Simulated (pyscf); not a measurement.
Two of the elementary routes open to H₃Si–SeH + H atom (H•) in the gas phase (doublet surface):
A. SeH• + silane (SiH₄) (Se–Si broken; H–Si formed)
B. •H₂Si–SeH + hydrogen (H₂) (H–Si broken; H–H formed)

Structures and frequencies: ωB97X-D3(BJ)/def2-SVP in PySCF.

### Question
Rank the routes by free-energy barrier at 900 K, lowest first, for ωB97M-D3(BJ)/def2-TZVP energies (ideal gas, 1 atm, RRHO with modes under 100 cm⁻¹ raised to 100, one conformer, R ln 2 for chiral ones without a mode under 150 cm⁻¹).

### Answer
B (21.8 kcal/mol), A (28.8 kcal/mol)

Route B is the fastest of these, ahead of the next by 6.9 kcal/mol. The most stable products are those of B (ΔG = -18.0 kcal/mol), so kinetics and thermodynamics agree. At 298 K B is still the fastest. Only these two routes are compared, and abstraction of H from the weaker Se–H bond (to H₃Si–Se• + H₂) is not among them; each barrier is that of the saddle found, and lower ones may exist. Left out: orbital degeneracy and the spin-orbit lowering of SeH, which is large for Br, Se, Te and I. Elements up to Kr have no core potential and no relativistic terms here.
